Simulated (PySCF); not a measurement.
# C2H2FO− (SMILES [O-]/C=C/F) at XLYP/6-31+G(d) (spherical functions, max memory mb 1860)

What is the energy change on altering one bond length of C2H2FO− at XLYP/6-31+G* (spherical functions, max memory mb 1860)? The job is set up through a Python script.

Program for the calculation: PySCF 2.14.0.

## 1. The system as given

C2H2FO− has 6 atoms, charge -1, and is taken as a singlet. As SMILES, `[O-]/C=C/F`. Geometry: relaxed at GFN2-xTB.

Bond lengths: O1–C2 1.263 Å, C2–C3 1.348 Å, C3–F4 1.411 Å, C2–H5 1.124 Å, C3–H6 1.078 Å. Angles: O1–C2–C3 127.9°, C2–C3–F4 120.6°, O1–C2–H5 118.4°, C3–C2–H5 113.7°, C2–C3–H6 128.2°, F4–C3–H6 111.2°.

## 2. The response to a field at XLYP/6-31+G(d) (spherical functions, max memory mb 1860)

Input file calc.py:

```python
# [O-]/C=C/F
import numpy
from pyscf import gto, dft
from pyscf.prop.polarizability import rks

mol = gto.M(
    atom='''
O
C 1 1.262602
C 2 1.348397 1 127.90892
F 3 1.410957 2 120.55452 1 -179.95908
H 2 1.12413 1 118.42636 3 179.97849
H 3 1.077881 2 128.21745 5 179.98865
''',
    verbose=3,
    basis='6-31+g*',
    max_memory=1860,
    charge=-1,
)

mf = dft.RKS(mol, xc='xlyp')
mf.kernel()

etot = mf.e_tot
print('E(%s) = %.9f' % ('XLYP', etot))
pol = rks.Polarizability(mf)
alpha = pol.polarizability()
print('isotropic polarizability %.4f bohr^3' % (numpy.trace(alpha) / 3))
alpha_w = pol.polarizability_with_freq(freq=0.0428)
```

Run with:

```console
OMP_NUM_THREADS=1 python calc.py
```

The log of the run:

```text
converged SCF energy = -252.613113455003
E(XLYP) = -252.613113455
isotropic polarizability 45.9809 bohr^3
```

It took 3.6 min on 1 thread of Arm Neoverse V2, shared host; peak memory 0.4 GiB.

## 3. The distorted shape

Input file calc.py:

```python
import numpy
from pyscf import gto, dft
from pyscf.prop.polarizability import rks

molecule = gto.Mole()
molecule.atom = '''
O
C 1 1.578252
C 2 1.348397 1 127.9089
F 3 1.410957 2 120.55452 1 -179.95907
H 2 1.12413 3 113.66471 4 0.06157
H 3 1.077881 2 128.21745 5 179.98865
'''
molecule.basis = '6-31+g*'
molecule.max_memory = 1860
molecule.spin = 0
molecule.charge = -1
molecule.verbose = 3
molecule.build()

mf = dft.RKS(molecule)
mf.xc = 'xlyp'
mf.kernel()

e_final = mf.e_tot
print('E(%s) = %.9f' % ('XLYP', e_final))
pol = rks.Polarizability(mf)
alpha = pol.polarizability()
print('isotropic polarizability %.4f bohr^3' % (numpy.trace(alpha) / 3))
alpha_w = pol.polarizability_with_freq(freq=0.0428)
```

Run with:

```console
OMP_NUM_THREADS=1 python calc.py
```

The log of the run:

```text
converged SCF energy = -252.577341464948
E(XLYP) = -252.577341465
isotropic polarizability 47.0467 bohr^3
```

Wall time 3.6 min (1 thread of Arm Neoverse V2, shared host); peak memory 0.41 GiB.

## 4. What came out

Level: XLYP/6-31+G* (spherical functions, max memory mb 1860).

```
                                                              quantity          value
                                             first shape: total energy  -252.61311 Eh
                                              first shape: HOMO energy        1.55 eV
                                              first shape: LUMO energy        3.99 eV
    first shape: HOMO–LUMO gap (to an unbound level, set by the basis)        2.44 eV
                               first shape: mean static polarisability     46.0 bohr³
                     first shape: mean polarisability at ω = 0.0428 Eh     47.8 bohr³
                                         distorted shape: total energy  -252.57734 Eh
                                          distorted shape: HOMO energy        1.18 eV
                                          distorted shape: LUMO energy        3.68 eV
distorted shape: HOMO–LUMO gap (to an unbound level, set by the basis)        2.49 eV
                           distorted shape: mean static polarisability     47.0 bohr³
                 distorted shape: mean polarisability at ω = 0.0428 Eh     48.6 bohr³
     energy change with the O1–C2 bond stretched from 1.263 to 1.578 Å       0.973 eV
```

**Reading.** With the O1–C2 bond stretched from 1.263 to 1.578 Å the energy rises by 0.97 eV (93.9 kJ/mol). The first shape isn't relaxed at this level, so the change isn't measured from a minimum. The HOMO (first shape) lies at positive energy, 1.55 eV, as semi-local functionals often give for anions; only total energies tell whether the electron is bound. Mulliken charges (distorted shape) run from -0.74 on O1 to +0.13 on C3; in a basis this large or diffuse they mean little. The HOMO (distorted shape) lies at positive energy, 1.18 eV, as semi-local functionals often give for anions; only total energies tell whether the electron is bound.
